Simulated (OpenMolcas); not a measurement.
# MgH (SMILES [MgH]): a chain of runs

We compute the energy (ROHF/pcseg-0), then a single-point energy (CASSCF(5,5)/pcseg-0) of MgH. 

The results are computed with OpenMolcas 26.06.

1 further run of the same task is left out (set aside as unsound or not needed).

## (1) Starting point

MgH has 2 atoms, charge 0, and is taken as a doublet. As SMILES, `[MgH]`. The Mg1–H2 distance was set to 4.613 Å, away from the relaxed value.

## (2) A single-point energy at ROHF/pcseg-0 (run 1)

File geom.xyz:

```xyz
2

Mg    -3.144349     1.032356    -1.633074
H      0.786090    -0.258090     0.408270
```

File step1.input:

```
&GATEWAY
 BasLib = $CurrDir
 Coord = geom.xyz
 Basis = pcseg-0
 Group = NoSym

&SEWARD

&SCF
 UHF
 Spin = 2
 PrOrbitals = 1 1

&RASSCF
 FileOrb = $Project.UnaOrb
 Spin = 2
 Nactel = 1 0 0
 Inactive = 6
 Ras2 = 1
 OutOrbitals = Canonical
 OrbListing = Nothing
```

The basis set pcseg-0 is read from a file made from the Basis Set Exchange's data (not shown).

Started as:

```console
$ export MOLCAS_MEM=1860
$ pymolcas step1.input > step1.log
```

Output:

```text
--- Start Module: gateway ---
[...]
--- Stop Module: gateway /rc=_RC_ALL_IS_WELL_ ---
[...]
      Basis functions           12
[...]
--- Start Module: scf ---
[...]
       Convergence after  11 Iterations
[...]
::    Total SCF energy                               -199.8372309952
[...]
      Total spin, S                                     0.5000158442
[...]
--- Stop Module: scf /rc=_RC_ALL_IS_WELL_ ---
--- Start Module: rasscf ---
[...]
      Number of active orbitals                  1
[...]
      Spin quantum number                      0.5
[...]
      Active orbitals                            1
[...]
      Number of CSFs                             1
[...]
      Number of root(s) required                 1
[...]
      Convergence after  5 iterations
[...]
      printout of CI-coefficients larger than  0.05 for root  1
      energy=    -199.837224
      conf/sym  1     Coeff  Weight
             1  u   1.00000 1.00000
      Natural orbitals and occupation numbers for root  1
      sym 1:   1.000000
      ************************************************************************************************************************
      *                                                    Final results                                                     *
[...]
::    RASSCF root number  1 Total energy:   -199.83722356
[...]
      Total electronic charge=   13.000000
      Total            charge=   -0.000000
[...]
      Dipole Moment (debye):
      Origin of the operator (angstrom)=   -2.9859    0.9803   -1.5508
                   X=  1.2041E-02               Y= -3.9532E-03               Z=  6.2535E-03           Total=  1.4132E-02
      Quadrupole Moment (debye*angstrom):
[...]
--- Stop Module: rasscf /rc=_RC_ALL_IS_WELL_ ---
[...]
```

Wall time 3.6 s (1 thread of Arm Neoverse N1, shared host); peak memory 0.37 GiB.

## (3) The energy at CASSCF(5,5)/pcseg-0 (run 2)

geom.xyz is that of step 2.

File step2.input:

```
&gateway
baslib = $CurrDir
coord = geom.xyz
basis = pcseg-0
group = NoSym
&seward
&rasscf
fileorb = $CurrDir/step1.RasOrb
alter = 1
1 5 10
spin = 2
nactel = 5 0 0
inactive = 4
ras2 = 5
orblisting = Nothing
orbappear = Compact
```

The basis set pcseg-0 is read from a file made from the Basis Set Exchange's data (not shown).

Started as:

```console
$ export MOLCAS_MEM=1860
$ pymolcas step2.input > step2.log
```

Output:

```text
--- Start Module: gateway ---

                                              &GATEWAY

                       available to each process: 1.9 GB of memory, 1 thread

 Basis Set     1 Label: MG.PCSEG-0
 Basis set is read from library:.
 basistype.tbl is not found

 Basis Set     2 Label: H.PCSEG-0
 Basis set is read from library:.
 basistype.tbl is not found

++    Symmetry information:
      ---------------------

                    Character Table for C1

                             E
                    a        1  x, y, xy, Rz, z, xz, Ry, yz, Rx, I
--

++    Basis set information:
      ----------------------

      Basis set label: MG.PCSEG-0.........

      Electronic valence basis set:
      ------------------
      Associated Effective Charge  12.000000 au
      Associated Actual Charge     12.000000 au
      Nuclear Model: Point charge

      Shell  nPrim  nBasis  Cartesian Spherical Contaminant
         s       9       4        X
         p       5       2        X

      Basis set label: H.PCSEG-0.........

      Electronic valence basis set:
      ------------------
      Associated Effective Charge   1.000000 au
      Associated Actual Charge      1.000000 au
      Nuclear Model: Point charge

      Shell  nPrim  nBasis  Cartesian Spherical Contaminant
         s       3       2        X
--

++    Molecular structure info:
      -------------------------

                    ************************************************
                    **** Cartesian Coordinates / bohr, angstrom ****
                    ************************************************

[... 54 lines left out ...]
      Nuclear repulsion energy =    1.37654229
[... 76 lines left out ...]
 ###    WARNING: Large orbital rotation.                                     ###
[... 3 lines left out ...]
 ###    WARNING: Large orbital rotation.                                     ###
[... 3 lines left out ...]
 ###    WARNING: Large orbital rotation.                                     ###
[... 3 lines left out ...]
 ###    WARNING: Large orbital rotation.                                     ###
[... 3 lines left out ...]
 ###    WARNING: Large orbital rotation.                                     ###
[... 3 lines left out ...]
 ###    WARNING: Large orbital rotation.                                     ###
[... 3 lines left out ...]
 ###    WARNING: Large orbital rotation.                                     ###
[... 4 lines left out ...]
 ###    WARNING: Large orbital rotation.                                     ###
[... 3 lines left out ...]
 ###    WARNING: Large orbital rotation.                                     ###
[... 3 lines left out ...]
 ###    WARNING: Large orbital rotation.                                     ###
[... 3 lines left out ...]
 ###    WARNING: Large orbital rotation.                                     ###
[... 6 lines left out ...]
 ###    ERROR: Rasscf energy diverges.                                       ###
[... 6 lines left out ...]
      !!! The program was forced to stop !!!

      ========================================================================================================================

      ************************************************************************************************************************
                                                      Wave function printout:
                       occupation of active orbitals, and spin coupling of open shells (u,d: Spin up or down)
      ************************************************************************************************************************

      Note: transformation to natural orbitals
      has been made, which may change the order of the CSFs.

      printout of CI-coefficients larger than  0.05 for root  1
      energy=    -194.012726
      conf/sym  11111     Coeff  Weight
             6  2udu0   0.06778 0.00459
            16  2uud0   0.09414 0.00886
            22  2u020  -0.54777 0.30005
[... 21 lines of this table left out ...]
            73  u0022   0.14743 0.02174

      Natural orbitals and occupation numbers for root  1
      sym 1:   1.999976   1.000008   0.000006   1.999954   0.000056

      ************************************************************************************************************************
      *                                                    Final results                                                     *
      ************************************************************************************************************************

      Average orbitals are written to the RASORB file
 ###############################################################################
 ###    Location: get_dArray                                                 ###
 ###    Data not defined: Last energies                                      ###
 ###############################################################################

--- Stop Module: rasscf /rc=-6 ---

.########################.
.# Non-zero return code #.
.########################.

    Timing: Wall=1.88 User=1.45 System=0.42
```

It took 2.2 s on 1 thread of Arm Neoverse N1, shared host; peak memory 0.37 GiB.

The run ended with an error.

## (4) What came out

```
                          quantity                value
 run 1, ROHF/pcseg-0: total energy        -199.83722 Eh
run 1, ROHF/pcseg-0: dipole moment               0.01 D
        run 2, CASSCF(5,5)/pcseg-0  no result (crashed)
```

1 of the 2 runs did not end normally.
